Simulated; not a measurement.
Input file:

```yaml
crystal:
  periodic: [false, false, false]
  atoms:
    - {symbol: Al, position_ang: [0.000000, 0.034889, 0.000000]}
    - {symbol: H, position_ang: [0.000000, 0.535175, -1.478007]}
    - {symbol: H, position_ang: [0.000000, 0.535160, 1.478012]}
    - {symbol: H, position_ang: [0.000000, -2.004283, -0.000010]}
basis:
  gaussian: {orbitals: "6-31++G**"}
total_charge: 1
correlation: {active_space: {window: {electrons: 3, orbitals: 3}}}
accuracy: high
magnetization: {spin_polarized: true, initial_magnetization: 1}
```

```sh
$ dft run in.yaml --threads 1 --pin off --events-out ev --progress --plain --max-ram 2393MiB
```

(1) How does this run end?

Results:

(1) Refused. The input was made wrong on purpose (active space on unrestricted orbitals), so the run isn't a sound calculation of what was asked.
```
Error: invalid value for `correlation.active_space`: it starts from restricted Hartree–Fock orbitals; set hamiltonian.xc: hf without magnetization.spin_polarized
```

Time and hardware: the calculation behind this (4 atoms in its input) lasted 0.03 s of wall time on one thread of Arm Neoverse N1. The host was shared, and the program was a development build.
